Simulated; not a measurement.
Mulliken charges of `C#CS(C)=O` from B3LYP/def2-TZVPP (PBE0-D4/def2-TZVP geometry).

| atom | x (Å) | y (Å) | z (Å) | charge (e) |
| --- | --- | --- | --- | --- |
| C1 | -2.147 | 0.123 | 0.837 | 0.081 |
| C2 | -1.125 | 0.383 | 0.258 | -0.412 |
| S3 | 0.234 | 0.916 | -0.671 | 0.507 |
| C4 | 1.163 | -0.618 | -0.489 | -0.297 |
| O5 | 0.958 | 1.958 | 0.074 | -0.515 |
| H6 | -3.043 | -0.114 | 1.363 | 0.259 |
| H7 | 1.362 | -0.786 | 0.569 | 0.132 |
| H8 | 0.591 | -1.439 | -0.922 | 0.116 |
| H9 | 2.095 | -0.470 | -1.035 | 0.128 |

By hand: the dipole of these point charges (1 e Å = 4.8032 D).

Σ q r = (-0.702, -0.869, -0.083) e Å, of length 1.120 e Å = 5.38 D.

How does the dipole of the full density compare? (Estimate.)

The program gave: (-0.265, -0.719, -0.111) e Å, 3.72 D; the point charges give 1.45 times that, at 19° from its direction.

Point charges leave out the atoms' own dipoles, such as those of lone pairs, and Mulliken's split depends on the basis, so the two needn't agree.

B3LYP here is the variant with VWN-RPA as its local correlation; programs differ in this.

Wall times of runs on this molecule (9 atoms): PBE0-D4/def2-TZVPP single point, 3.4 s; PBE0-D4/def2-TZVP relaxation, 36 s; PBE0-D4/def2-TZVP vibrational analysis, 2.1 min. They ran on 2 threads (processor not recorded). The program was a development build.
